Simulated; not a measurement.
A nudged elastic band was laid between two geometries of BH₂N (4 atoms, charge 0, multiplicity 1).

These are results of an electronic-structure code, RKS PBE-D4/def2-SVP, not measurements.

```json
{"movable images": "5", "climbing image": "yes", "spring": "5.0 eV/Å²", "optimiser": "quadratic models (default)", "start path": "through a guess of the saddle point", "force threshold": "0.05 eV/Å", "iteration limit": "60", "end points": "relaxed"}
```

Image 0:

```xyz
4
Properties=species:S:1:pos:R:3
B -0.402 -0.417 0.011
N 0.462 0.486 -0.009
H -1.227 -1.272 0.034
H 1.167 1.203 -0.037
```

Image 6:

```xyz
4
Properties=species:S:1:pos:R:3
B -1.000 0.540 0.662
N 0.052 -0.028 -0.035
H 0.020 -0.985 -0.405
H 0.928 0.474 -0.222
```

(1) Which bonds break or form, and what moves?

(2) Give the energies along the band, and the barrier.

(3) What is the geometry of the highest image?

(4) What are the harmonic wavenumbers there?

Answers

(1) Bonds broken: B1–H3. Bonds formed: N2–H3.

(2) The forces met the threshold. The highest image is number 4 of 0 to 6, 2.92 eV above the first end and 1.01 eV above the last; the last end lies 1.90 eV above the first. A vibrational analysis at the climbing image gives one clearly imaginary mode, 1357i cm⁻¹: a first-order saddle point. The orbitals stay closed-shell, which can raise the energy where a bond breaks towards radicals; this wasn't checked here.

```csv
image,path coordinate (Å),energy (eV),B1–H3 (Å),N2–H3 (Å)
0,0.00,0.00,1.19,2.44
1,0.41,0.24,1.17,2.39
2,0.81,1.01,1.17,2.17
3,1.22,2.15,1.21,1.81
4,1.63,2.92,1.34,1.39
5,2.06,2.18,1.71,1.06
6,2.49,1.90,2.12,1.03
```

(3) 
```xyz
4
Properties=species:S:1:pos:R:3:forces:R:3
B -0.978 -0.031 0.485 0.00 0.00 0.00
N 0.201 0.308 0.040 0.02 0.01 0.00
H -0.334 -0.934 -0.263 0.00 0.00 0.00
H 1.111 0.657 -0.262 -0.01 0.00 0.00
```

(4) 1357i, 377, 817, 1594, 2171, 3572 cm⁻¹.

The run took 2.1 min on 1 thread of Intel(R) Xeon(R) Processor @ 2.50GHz (Skylake/Cascade Lake), on a shared host, peak memory 0.093 GiB.
